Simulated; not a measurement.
## C2H4O2, singlet: reading a ladder of total energies

Geometry: MP2(full)/6-31G*, from the G2/97 set.

```xyz
8

C     0.0348    0.1030    0.0000
O     0.2012    1.3085    0.0000
O    -1.2017   -0.4666    0.0000
H    -1.8329    0.2820    0.0000
C     1.1086   -0.9443    0.0000
H     2.0830   -0.4597    0.0000
H     1.0034   -1.5799    0.8817
H     1.0034   -1.5799   -0.8817
```

Basis 6-31G. Only valence electrons are correlated (noble-gas cores frozen), which leaves 24 electrons in 40 orbitals. Prefix R: restricted or restricted open-shell reference.

Full CI isn't at hand for all of this; RCCSDT(Q) serves as the reference, and is uncertain by about the last step of the cluster series.

Runs differ by some tens of microhartree through their thresholds, so steps under 0.03 kcal/mol mean nothing.

| level | total energy (hartree) |
| --- | --- |
| RHF | -227.697966 |
| RMP2 | -228.126859 |
| RCCSD | -228.143897 |
| RCCSD(T) | -228.156252 |
| RCCSDT | -228.156734 |
| RCCSDT(Q) | -228.158371 |

What is the correlation energy at RCCSDT(Q), and what share of it do RMP2 and RCCSD(T) recover?

E(corr) = -228.158371 − (-227.697966) = -0.460405 hartree = -12.528 eV. RMP2: -0.428893 / -0.460405 = 93.16 %. RCCSD(T): -0.458286 / -0.460405 = 99.54 %.

By how many kcal/mol does RCCSD(T) miss RCCSDT(Q) (1 hartree = 627.509 kcal/mol), and which steps make up the rest?

-228.156252 − (-228.158371) = 0.002119 hartree = 1.33 kcal/mol. Steps: RCCSDT − RCCSD(T) = -0.30, RCCSDT(Q) − RCCSDT = -1.03 kcal/mol. Differences between like states or geometries often cancel part of this.

Cost: 16 timed runs behind this (inputs of 8 atoms) took 0.51 to 27 s of wall time each (median 1.1 s), on 1 to 2 threads of AMD EPYC 7R13, plus one NVIDIA H100 GPU for one of the runs. Among them: CCSD(T)/6-31G, 0.73 s on one thread; CCSDT(Q)/6-31G, 27 s on one thread. The times give a sense of scale, and aren't a controlled comparison. The hosts and some GPUs were shared, so the times are rough. The program was a development build.
